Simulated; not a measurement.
Input (B3LYP-D3(BJ)/def2-TZVP):

Input:
```yaml
crystal:
  periodic: [false, false, false]
  atoms:
    - {symbol: O, position_ang: [0.73340864, -0.51071800, -0.06227346]}
    - {symbol: C, position_ang: [-0.35349969, 0.09958341, -0.00377671]}
    - {symbol: O, position_ang: [-0.83229599, 1.17533211, 0.04812082]}
    - {symbol: H, position_ang: [1.59436953, -0.02352038, -0.07710417]}
    - {symbol: H, position_ang: [-1.20929127, -0.73920532, -0.00042664]}
basis:
  gaussian:
    orbitals: def2-TZVP
hamiltonian:
  xc: b3lyp
  dispersion: d3bj
total_charge: 1
magnetization: {spin_polarized: true, initial_magnetization: 1}
relax: {f_tol: 0.002, max_steps: 150}
```

End of the output:

```
relax step   7: F+E_penalty+E_count = -5154.92607056 eV  Δ(F+E_penalty+E_count) = -1.232e-5 eV  max|allowed force component| = 1.144e-3 eV/Å  Δτ_max = 0.0007 Å  (43 SCF iters, accepted)
integrals: 0.02 GiB planned
570 factors; their error is unknown
mean field: 0.31 GiB planned
mean field evaluation 64: about -5154.8424 eV, gradient 2.7e-1 eV
mean field -5154.84254889 eV, -189.4369695939 hartree, gradient 1.8e-5 eV, S^2 0.754866; 3 other end points of the search recorded, 0 dependent functions left out
the calculation of the forces begins
reference -5154.84270751 eV, -189.4369754229 hartree; 12, 11 occupied and 93, 94 virtual orbitals, 570 factors
Total energy: -5154.92622918 eV, -189.4400447877 hartree
Atom 0 at     0.764945    -0.533905    -0.064108 Å, force     0.000342     0.000320     0.000065 eV/Å
Atom 1 at    -0.401909    -0.035557    -0.006416 Å, force    -0.000479     0.001144    -0.000049 eV/Å
Atom 2 at    -0.672371     1.184029     0.042680 Å, force     0.000537    -0.000518     0.000006 eV/Å
Atom 3 at     1.510123     0.107947    -0.069861 Å, force     0.000179    -0.000154    -0.000037 eV/Å
Atom 4 at    -1.268097    -0.721042     0.002245 Å, force    -0.000580    -0.000792     0.000015 eV/Å
Dipole moment:     0.044737    -0.092729    -0.004587 e Å
```
